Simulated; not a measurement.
Final energies of BN (B#N) in kcal/mol relative to the state "triplet", each level at its own relaxed geometry (unnamed code in def2-TZVP; open shells unrestricted; singlets unrestricted at PBE, unrestricted at r2SCAN, unrestricted at B3LYP (VWN5), unrestricted at PBE0). These are local relaxations, not a global search.

A dagger marks a broken-symmetry M_S = 0 solution, which mixes the singlet with higher spin states; where it is the zero, the whole column rests on it.

The multiplicity alone is fixed; the levels may sit in different spatial states of the open shells. CCSD(T) was run as well and is left out as doubtful (T1 = 0.065).

The structure taken as zero, at PBE0/def2-TZVP:

```xyz
2

B      0.6577     0.0014     0.0032
N     -0.6577    -0.0014    -0.0032
```
Charge 0, spin multiplicity 3.

```tsv
state	ends at PBE0 as	PBE	r2SCAN	B3LYP (VWN5)	PBE0
quintet	bonds of the start (C∞v)	88.8	83.1	87.5	___
singlet	bonds of the start (C∞v)	3.8†	3.4†	3.3†	3.7†
triplet	bonds of the start (C∞v)	0.0	0.0	0.0	0.0
```

Question: Estimate the withheld PBE0 energies.

Answer: 
- quintet, PBE0: 82.8

singlet at PBE0: With <S²> = 1.02, this M_S = 0 solution mixes singlet and triplet and is not a pure singlet.
